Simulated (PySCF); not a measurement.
Gas-phase reaction: CH₂Cl + CHCl₂ = t-C₂H₂Cl₂ + HCl

Computed with PySCF and rigid-rotor harmonic-oscillator thermochemistry at 1 bar. † marks an energy on the PBE0/def2-TZVP geometry and frequencies. CCSD(T) freezes the core. Open shells (unrestricted): CH₂Cl (multiplicity 2), CHCl₂ (multiplicity 2); the rest are closed-shell singlets. CH₂Cl, CHCl₂: computed as isolated molecules; such fragments, hydroxides, amides, oligomers or adducts are transient or little studied in the gas. CCSD(T) isn't extrapolated to the basis-set limit; its ΔH°(298 K) is -298.7 kJ in def2-SVP and -292.9 kJ in def2-TZVPP. The harmonic model lacks anharmonicity and excited electronic states, which grow with temperature; levels with a mode under 35 cm⁻¹ are left out.

ΔH° and ΔS° at 298 K: CCSD(T)/def2-SVP† -299 kJ, -51 J/K; HF/def2-TZVP† -192 kJ, -51 J/K; M06-2X/def2-TZVP† -288 kJ, -51 J/K.

**Question.** With the heat capacities included, give log10 K (1 bar) at 500, 800, 1000, 1400, 2000 K from CCSD(T)/def2-SVP†, HF/def2-TZVP†, M06-2X/def2-TZVP†.

**Answer.** 
```
T (K)  CCSD(T)/def2-SVP†  HF/def2-TZVP†  M06-2X/def2-TZVP†
-----  -----------------  -------------  -----------------
500                 28.5           17.3               27.4
800                 16.8            9.8               16.1
1000                12.9            7.3               12.3
1400                 8.4            4.5                8.0
2000                 5.1            2.3                4.8
```
